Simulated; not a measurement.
Input for the program: U-B3LYP/cc-pVTZ on BeH, 2S+1 = 2, a point of a bond scan (R = 2.358 Å).

Input:
```yaml
crystal:
  periodic: [false, false, false]
  atoms:
    - {symbol: Be, position_ang: [-0.00000000, -0.00000000, -0.26948438]}
    - {symbol: H, position_ang: [0.00000000, 0.00000000, 2.08850395]}
basis:
  gaussian:
    orbitals: cc-pVTZ
hamiltonian:
  xc: {name: B3LYP}
magnetization: {spin_polarized: true, initial_magnetization: 1}
```

The head of its log:

```
WARN dft: RAYON_NUM_THREADS=1 ignored (pool sized by the plan → 1); use --threads N
Functional definition: B3LYP
integrals: 0.00 GiB planned
222 factors; their error is unknown
mean field: 0.08 GiB planned
mean field evaluation 1: about -412.0115 eV, gradient 8.8e0 eV
mean field evaluation 2: about -410.6115 eV, gradient 1.2e1 eV
```

**Question.** What total energy does the run end on?

**Answer.** -15.1945 hartree.
